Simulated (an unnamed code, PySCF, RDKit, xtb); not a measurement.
# Which structure has the formula NaSi2H5?, part 2 of 2

Given the formula NaSi2H5 and nothing else, which arrangement of the atoms is the most stable in the gas at 298.15 K, and what are its properties?

xtb, the unnamed code and PySCF; isolated molecules. The steps go on from the part before.

## 11. Density, orbitals and dipole (PBE0/def2-TZVPD)

Input file input.yaml:

```yaml
crystal:
  periodic: [false, false, false]
  atoms:
    - {symbol: Na, position_ang: [-3.002430, 2.711053, -0.312209]}
    - {symbol: Si, position_ang: [-1.947430, 0.523466, 0.986305]}
    - {symbol: Si, position_ang: [-2.419477, -1.467286, -0.178007]}
    - {symbol: H, position_ang: [-2.461969, 0.254641, 2.379287]}
    - {symbol: H, position_ang: [-0.447706, 0.494907, 1.151597]}
    - {symbol: H, position_ang: [-1.862112, -1.402913, -1.571096]}
    - {symbol: H, position_ang: [-1.908474, -2.742481, 0.424591]}
    - {symbol: H, position_ang: [-3.902629, -1.639289, -0.340136]}
basis:
  gaussian:
    orbitals: def2-TZVPD
hamiltonian:
  xc: pbe0
output: {forces: true, orbitals: {seedname: orbitals}}
```

Run with:

```sh
dft run input.yaml --threads 1 --pin off --max-ram 2610MiB --events-out events.jsonl --progress --plain --runs-dir runs
```

The program printed (excerpt; [...] marks lines left out):

```text
Warning: RAYON_NUM_THREADS=1 ignored (pool sized by the plan → 1); use --threads N
Functional definition: PBE0
  name "PBE0"
[...]
1177 factors; their error is unknown
[...]
mean field -20243.51837590 eV, -743.9355787649 hartree, gradient 1.1e-5 eV, S^2 0.000000; 0 other end points of the search recorded, 0 dependent functions left out
[...]
reference -20243.51842950 eV, -743.9355807346 hartree; 22, 22 occupied and 144, 144 virtual orbitals, 1177 factors
Total energy: -20243.51842950 eV, -743.9355807346 hartree
Atom 0 at    -3.002430     2.711053    -0.312209 Å, force     0.012178    -0.019331     0.015461 eV/Å
Atom 1 at    -1.947430     0.523466     0.986305 Å, force    -0.019256    -0.058070    -0.042412 eV/Å
Atom 2 at    -2.419477    -1.467286    -0.178007 Å, force     0.028909     0.050941     0.057424 eV/Å
Atom 3 at    -2.461969     0.254641     2.379287 Å, force     0.042874    -0.009154    -0.072936 eV/Å
Atom 4 at    -0.447706     0.494907     1.151597 Å, force    -0.081518    -0.024204     0.003200 eV/Å
Atom 5 at    -1.862112    -1.402913    -1.571096 Å, force    -0.040915    -0.011914     0.089159 eV/Å
Atom 6 at    -1.908474    -2.742481     0.424591 Å, force    -0.040935     0.067962    -0.055431 eV/Å
Atom 7 at    -3.902629    -1.639289    -0.340136 Å, force     0.098662     0.003770     0.005534 eV/Å
Dipole moment:    -0.550117     1.503190    -0.605420 e Å
```

Wall time 9.9 s (1 thread of Arm Neoverse V1, shared host).

## 12. Frequencies after a tight-binding relaxation (GFN2-xTB)

Input file start.xyz:

```xyz
8
c977a
Na    -3.002430     2.711053    -0.312209
Si    -1.947430     0.523466     0.986305
Si    -2.419477    -1.467286    -0.178007
H     -2.461969     0.254641     2.379287
H     -0.447706     0.494907     1.151597
H     -1.862112    -1.402913    -1.571096
H     -1.908474    -2.742481     0.424591
H     -3.902629    -1.639289    -0.340136
```

Run with:

```sh
xtb start.xyz --gfn 2 --ohess tight
```

The program printed (excerpt; [...] marks lines left out):

```text
* xtb version 6.7.1
[...]
          :  # basis functions                  29          :
[...]
          :  # electrons                        14          :
[...]
          :  Hamiltonian                  GFN2-xTB          :
[...]
          :  net charge                          0          :
          :  unpaired electrons                  0          :
[...]
   *** convergence criteria satisfied after 17 iterations ***
[...]
   *** GEOMETRY OPTIMIZATION CONVERGED AFTER 13 ITERATIONS ***
[...]
   *** convergence criteria satisfied after 3 iterations ***
[...]
         ::                     SUMMARY                     ::
         :::::::::::::::::::::::::::::::::::::::::::::::::::::
         :: total energy              -6.182655992972 Eh    ::
         :: gradient norm              0.000059395896 Eh/a0 ::
         :: HOMO-LUMO gap              1.688530279212 eV    ::
         ::.................................................::
         :: SCC energy                -6.235465784754 Eh    ::
         :: -> isotropic ES            0.034218979914 Eh    ::
         :: -> anisotropic ES         -0.003404710767 Eh    ::
         :: -> anisotropic XC          0.001425469008 Eh    ::
         :: -> dispersion             -0.005200996998 Eh    ::
         :: repulsion energy           0.052809791782 Eh    ::
         :: add. restraining           0.000000000000 Eh    ::
         :: total charge              -0.000000000000 e     ::
         :::::::::::::::::::::::::::::::::::::::::::::::::::::
[...]
         7        2.0000           -0.2923394              -7.9550 (HOMO)
         8                         -0.2302872              -6.2664 (LUMO)
[...]
     #   Z          covCN         q      C6AA      α(0)
     1  11          0.794     0.392    84.537    30.622
     2  14          3.569     0.157   107.666    19.961
     3  14          3.702     0.332   101.397    19.285
     4   1          0.912    -0.181     9.473     4.814
     5   1          0.912    -0.181     9.471     4.814
     6   1          0.916    -0.194    10.364     5.035
     7   1          0.918    -0.132     6.825     4.086
     8   1          0.916    -0.194    10.372     5.037
[...]
          | TOTAL ENERGY               -6.182655992972 Eh   |
          | TOTAL ENTHALPY             -6.136242227119 Eh   |
          | TOTAL FREE ENERGY          -6.175198074990 Eh   |
          | GRADIENT NORM               0.000059397552 Eh/α |
[...]
```

## 13. Electronic excitations (TD-PBE0/def2-SVPD)

An in-house driver calls PySCF's response routines at TD-PBE0/def2-SVPD; it has no typed input.

The program printed:

```text
coarse grid: 7976 points
cycle   1  E = -743.5812953657  dE = -2.768e-01  |g| = 1.559e-01  |ddm| = 2.626e+00
cycle   2  E = -743.5865393915  dE = -5.244e-03  |g| = 1.431e-01  |ddm| = 9.734e-01
cycle   3  E = -743.5971957098  dE = -1.066e-02  |g| = 1.886e-02  |ddm| = 4.121e-01
cycle   4  E = -743.5973507379  dE = -1.550e-04  |g| = 4.404e-03  |ddm| = 5.081e-02
cycle   5  E = -743.5973596677  dE = -8.930e-06  |g| = 1.241e-03  |ddm| = 1.150e-02
final grid: 62032 points
cycle   6  E = -743.6789104824  dE = -3.871e-06  |g| = 1.561e-03  |ddm| = 2.123e-02
cycle   7  E = -743.6789105967  dE = -1.144e-07  |g| = 1.468e-03  |ddm| = 6.778e-03
cycle   8  E = -743.6789116032  dE = -1.006e-06  |g| = 8.242e-05  |ddm| = 3.282e-03
cycle   9  E = -743.6789116061  dE = -2.932e-09  |g| = 2.843e-05  |ddm| = 2.864e-04
cycle  10  E = -743.6789116066  dE = -4.513e-10  |g| = 2.557e-06  |ddm| = 8.622e-05
converged SCF energy = -743.6789116066

Static polarisability (au): isotropic 110.754, principal 82.383 97.851 152.028

Singlet excitations
state   eV       nm        f      main configurations
  1   3.0673    404.2   0.32241   H->L 0.99
  2   4.0603    305.4   0.18205   H->L+1 0.99
  3   4.0792    303.9   0.13326   H->L+2 0.99
  4   4.6524    266.5   0.00628   H-1->L 0.97
  5   4.7900    258.8   0.04391   H->L+3 0.93
  6   5.3978    229.7   0.00169   H->L+5 0.86, H->L+8 0.11
  7   5.5853    222.0   0.01666   H->L+6 0.75, H->L+4 0.18
  8   5.6519    219.4   0.00333   H-2->L 0.97

Triplet excitations (Tamm-Dancoff, eV): 2.2704 3.5363 3.6262
```

The roots found:

```
excited state  energy (eV)  strength
            1        3.067    0.3224
            2        4.060    0.1820
            3        4.079    0.1333
            4        4.652    0.0063
            5        4.790    0.0439
            6        5.398    0.0017
            7        5.585    0.0167
            8        5.652    0.0033
```

## 14. NMR shieldings (GIAO PBE0/pcSseg-1)

An in-house driver calls PySCF's response routines at GIAO PBE0/pcSseg-1; it has no typed input.

The program printed:

```text
coarse grid: 7976 points
cycle   1  E = -743.8594661140  dE = -2.697e-01  |g| = 1.642e-01  |ddm| = 2.348e+00
cycle   2  E = -743.8649100495  dE = -5.444e-03  |g| = 1.540e-01  |ddm| = 8.128e-01
cycle   3  E = -743.8755425146  dE = -1.063e-02  |g| = 2.454e-02  |ddm| = 3.313e-01
cycle   4  E = -743.8756738272  dE = -1.313e-04  |g| = 4.197e-03  |ddm| = 3.325e-02
cycle   5  E = -743.8756784962  dE = -4.669e-06  |g| = 1.516e-03  |ddm| = 9.699e-03
final grid: 62032 points
cycle   6  E = -743.8919303420  dE = -5.294e-06  |g| = 3.079e-03  |ddm| = 1.031e-02
cycle   7  E = -743.8919305774  dE = -2.354e-07  |g| = 2.478e-03  |ddm| = 5.892e-03
cycle   8  E = -743.8919320398  dE = -1.462e-06  |g| = 2.420e-04  |ddm| = 3.293e-03
cycle   9  E = -743.8919320640  dE = -2.418e-08  |g| = 3.237e-05  |ddm| = 4.871e-04
cycle  10  E = -743.8919320642  dE = -2.290e-10  |g| = 4.105e-06  |ddm| = 4.261e-05
converged SCF energy = -743.8919320642

GIAO shielding tensors (ppm)
atom      isotropic    diamagn.    paramagn.     s11        s22        s33       span
  0 Na     572.181     629.091     -56.909    541.925    546.299    628.320     86.395
  1 Si     521.594     879.897    -358.303    500.990    522.069    541.724     40.735
  2 Si     447.693     878.966    -431.273    423.844    438.536    480.698     56.853
  3 H       28.882      28.832       0.050     25.287     26.528     34.831      9.544
  4 H       28.885      28.991      -0.107     25.288     26.530     34.837      9.549
  5 H       27.872      28.953      -1.082     24.840     25.932     32.843      8.004
  6 H       27.232      28.452      -1.219     23.687     24.757     33.253      9.566
  7 H       27.875      28.477      -0.602     24.828     25.950     32.847      8.020
```

Isotropic shieldings, averaged over atoms that the bond graph makes equivalent (absolute, not shifts):

```
     atoms  shielding (ppm)
       Na1            572.2
       Si2            521.6
       Si3            447.7
    H4, H5            28.88
H6, H7, H8            27.66
```

## 15. The cation at the same geometry (PBE0/def2-TZVPD)

Edit input.yaml of step 11 so:

```diff
@@ -12,6 +12,5 @@
 basis:
-  gaussian:
-    orbitals: def2-TZVPD
-hamiltonian:
-  xc: pbe0
-output: {forces: true, orbitals: {seedname: orbitals}}
+  gaussian: {orbitals: def2-TZVPD}
+total_charge: 1
+magnetization: {spin_polarized: true, initial_magnetization: 1}
+hamiltonian: {xc: pbe0}
```

Run with:

```sh
dft run input.yaml --threads 1 --pin off --max-ram 2610MiB --events-out events.jsonl --progress --plain --runs-dir runs
```

The program printed:

```text
Warning: RAYON_NUM_THREADS=1 ignored (pool sized by the plan → 1); use --threads N
[... 2 set-up lines as earlier in the session ...]
  parameter a = 0.25
  parameter kappa = 0.804
  parameter beta = 0.06672455060314922
  exchange = (1 - a)*pbe_x(kappa = kappa, mu = beta*pi^2/3) + a*exact_x
  correlation = pbe_c(beta = beta)
1177 factors; their error is unknown
mean field evaluation 1: about -20234.1374 eV, gradient 1.6e1 eV
mean field evaluation 2: about -20234.9502 eV, gradient 1.5e1 eV
mean field evaluation 4: about -20236.4448 eV, gradient 6.1e-1 eV
mean field evaluation 8: about -20236.4774 eV, gradient 7.8e-2 eV
mean field evaluation 16: about -20236.4774 eV, gradient 1.1e-4 eV
mean field -20236.47742475 eV, -743.6768285827 hartree, gradient 1.2e-5 eV, S^2 0.754747; 0 other end points of the search recorded, 0 dependent functions left out
reference -20236.47747359 eV, -743.6768303775 hartree; 22, 21 occupied and 144, 145 virtual orbitals, 1177 factors
Total energy: -20236.47747359 eV, -743.6768303775 hartree
```

It took 14 s on 1 thread of Arm Neoverse V1, shared host.

Difference from the parent: 7.04 eV.

## 16. The anion at the same geometry (PBE0/def2-TZVPD)

Edit input.yaml of step 15 so:

```diff
@@ -12,5 +12,11 @@
 basis:
-  gaussian: {orbitals: def2-TZVPD}
-total_charge: 1
-magnetization: {spin_polarized: true, initial_magnetization: 1}
-hamiltonian: {xc: pbe0}
+  gaussian:
+    orbitals: def2-TZVPD
+total_charge: -1
+magnetization:
+  spin_polarized: true
+  initial_magnetization: 1
+hamiltonian:
+  xc: pbe0
+scf:
+  lower_state_search: "off"
```

Run with:

```sh
dft run input.yaml --threads 1 --pin off --max-ram 2610MiB --events-out events.jsonl --progress --plain --runs-dir runs
```

The program printed (excerpt; [...] marks lines left out):

```text
Warning: RAYON_NUM_THREADS=1 ignored (pool sized by the plan → 1); use --threads N
[... 2 set-up lines as earlier in the session ...]
[...]
1177 factors; their error is unknown
[...]
mean field -20244.26873342 eV, -743.9631538950 hartree, gradient 4.1e-6 eV, S^2 0.750398; 0 other end points of the search recorded, 0 dependent functions left out
reference -20244.26884127 eV, -743.9631578584 hartree; 23, 22 occupied and 143, 144 virtual orbitals, 1177 factors
Total energy: -20244.26884127 eV, -743.9631578584 hartree
Checks for a lower state left out: stability, starts, cluster_reference, orbital_swaps, neighbouring_geometries, increment
```

Run time: 9 s. Hardware: 1 thread of Arm Neoverse V1, shared host.

Parent less the species with the added electron: 0.75 eV.

## 17. The triplet at the same geometry (PBE0/def2-TZVPD)

Edit input.yaml of step 16 so:

```diff
@@ -14,9 +14,6 @@
     orbitals: def2-TZVPD
-total_charge: -1
 magnetization:
   spin_polarized: true
-  initial_magnetization: 1
+  initial_magnetization: 2
 hamiltonian:
-  xc: pbe0
-scf:
-  lower_state_search: "off"
+  xc: {name: PBE0}
```

Run with:

```sh
dft run input.yaml --threads 1 --pin off --max-ram 2610MiB --events-out events.jsonl --progress --plain --runs-dir runs
```

The program printed (excerpt; [...] marks lines left out):

```text
Warning: RAYON_NUM_THREADS=1 ignored (pool sized by the plan → 1); use --threads N
[... 7 set-up lines as earlier in the session ...]
1177 factors; their error is unknown
mean field evaluation 1: about -20236.8018 eV, gradient 1.4e1 eV
mean field evaluation 2: about -20236.9643 eV, gradient 2.0e1 eV
mean field evaluation 4: about -20240.9119 eV, gradient 1.6e0 eV
mean field evaluation 8: about -20240.9428 eV, gradient 5.0e-2 eV
mean field evaluation 16: about -20240.9751 eV, gradient 7.0e-4 eV
mean field evaluation 32: about -20240.8870 eV, gradient 1.3e0 eV
mean field -20240.97512132 eV, -743.8421158828 hartree, gradient 3.7e-5 eV, S^2 2.004375; 5 other end points of the search recorded, 0 dependent functions left out
reference -20240.97518412 eV, -743.8421181908 hartree; 23, 21 occupied and 143, 145 virtual orbitals, 1177 factors
Total energy: -20240.97518412 eV, -743.8421181908 hartree
```

Wall time 23 s (1 thread of Arm Neoverse V1, shared host).

It lies 2.54 eV above the singlet.

## 18. Stability of the closed-shell solution (PBE0/def2-SVP)

Input file mol.xyz:

```xyz
8
H5NaSi2
Na    -3.002430     2.711053    -0.312209
Si    -1.947430     0.523466     0.986305
Si    -2.419477    -1.467286    -0.178007
H     -2.461969     0.254641     2.379287
H     -0.447706     0.494907     1.151597
H     -1.862112    -1.402913    -1.571096
H     -1.908474    -2.742481     0.424591
H     -3.902629    -1.639289    -0.340136
```

Input file input.py:

```python
from pyscf import gto, dft

mol = gto.M(
    atom='mol.xyz',
    charge=0,
    spin=0,
    verbose=3,
    max_memory=1860,
    basis='def2-svp',
)

mf = dft.RKS(mol, xc='pbe0')
mf = mf.density_fit(auxbasis='def2-universal-jkfit')
mf.max_cycle = 100
mf.grids.level = 3
mf.kernel()
if not mf.converged:
    mf = mf.newton().run(mf.mo_coeff, mf.mo_occ)

energy = mf.e_tot
print(f'total energy: {energy:.8f} hartree')
mo_i, mo_e, stable_i, stable_e = mf.stability(internal=True, external=True, return_status=True)
print('stable: internal', stable_i, 'external', stable_e)
```

Run with:

```sh
OMP_NUM_THREADS=1 python input.py
```

The program printed:

```text
converged SCF energy = -743.673990864914
total energy: -743.67399086 hartree
<class 'pyscf.df.df_jk.DFRKS'> wavefunction is stable in the internal stability analysis
<class 'pyscf.df.df_jk.DFRKS'> wavefunction is stable in the real -> complex stability analysis
<class 'pyscf.df.df_jk.DFRKS'> wavefunction is stable in the RHF/RKS -> UHF/UKS stability analysis
stable: internal True external True
```

## 19. Results

The summary covers parts 1 to 2.

| quantity | value |
| --- | --- |
| lowest structure found | [Na][SiH2][SiH3], singlet, Cs |
| funnel | 19 starts, 15 minima at GFN2-xTB, 11 screening runs, 3 relaxed, 1 ranked |
| harmonic wavenumbers, lowest and highest (B3LYP-D3(BJ)/def2-SVP) | 62 and 2172 cm⁻¹ |
| rotational constants, same geometry | 0.3146, 0.06798, 0.0581 cm⁻¹ |
| dipole moment (PBE0/def2-TZVPD) | 8.22 D |
| HOMO energy (PBE0/def2-TZVPD) | -5.32 eV |
| LUMO energy (PBE0/def2-TZVPD) | -1.69 eV |
| HOMO–LUMO gap (PBE0/def2-TZVPD) | 3.63 eV |
| lowest excitation (TD-PBE0/def2-SVPD) | 3.07 eV (f = 0.322) |
| lowest triplet excitation, same level, Tamm-Dancoff | 2.27 eV |
| vertical ionisation energy | 7.04 eV |
| vertical electron affinity | 0.75 eV |
| vertical triplet less singlet | +2.54 eV |

What this shows: The lowest structure found is `[Na][SiH2][SiH3]`. Only this structure reached the final ranking, so no rival was compared at the last level. One minimum inside the window was never screened. Lowest found is not proven lowest: the search is finite, and each finalist counts with one conformer. Patterns outside the rules of the enumeration were met only by chance. Bonds to the alkali or alkaline-earth atom are largely ionic, and its place along soft bends is ill-defined.
